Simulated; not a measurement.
Input (B2PLYP/def2-TZVPD):

Input:
```yaml
crystal:
  periodic: [false, false, false]
  atoms:
    - {symbol: C, position_ang: [-0.01250278, -0.16829834, 1.14391076]}
    - {symbol: N, position_ang: [0.06210633, 0.65089648, 0.00291556]}
    - {symbol: C, position_ang: [-0.01858037, -0.15746407, -1.14536995]}
    - {symbol: H, position_ang: [0.80260144, -0.95701479, 1.22954715]}
    - {symbol: H, position_ang: [0.04682900, 0.42338074, 2.07234418]}
    - {symbol: H, position_ang: [-0.96149308, -0.78871542, 1.23502697]}
    - {symbol: H, position_ang: [0.79603786, -0.94531417, -1.24279419]}
    - {symbol: H, position_ang: [0.03583597, 0.44297756, -2.06846351]}
    - {symbol: H, position_ang: [-0.96805666, -0.77701480, -1.23731438]}
basis:
  gaussian:
    orbitals: def2-TZVPD
hamiltonian:
  xc: {name: B2PLYP}
total_charge: -1
magnetization: {spin_polarized: false}
correlation: {electrons: outside_noble_gas}
```

End of the output:

```
integrals: 0.19 GiB planned
1169 factors; integrals over basis functions are off by at most 7.3e-4 eV
mean field: 0.74 GiB planned
mean field evaluation 1: about -3651.3352 eV, gradient 2.6e1 eV
mean field evaluation 2: about -3651.3350 eV, gradient 2.6e1 eV
mean field evaluation 4: about -3653.0433 eV, gradient 4.9e0 eV
mean field evaluation 8: about -3653.0928 eV, gradient 3.4e-1 eV
mean field evaluation 16: about -3653.0931 eV, gradient 2.6e-5 eV
mean field -3653.09308081 eV, -134.2486945645 hartree, gradient 1.3e-6 eV, S^2 0.000000; 0 other end points of the search recorded, 0 dependent functions left out
3 core orbitals not correlated
reference -3653.09323971 eV, -134.2487004038 hartree; 10, 10 occupied and 152, 152 virtual orbitals, 1169 factors
second order -19.43727038 eV of doubles, -0.00000000 eV of singles
Total energy: -3658.34130271 eV, -134.4415631619 hartree
```

It need not be the lowest isomer of its formula. Whether it binds its extra electron was not tested at this geometry.
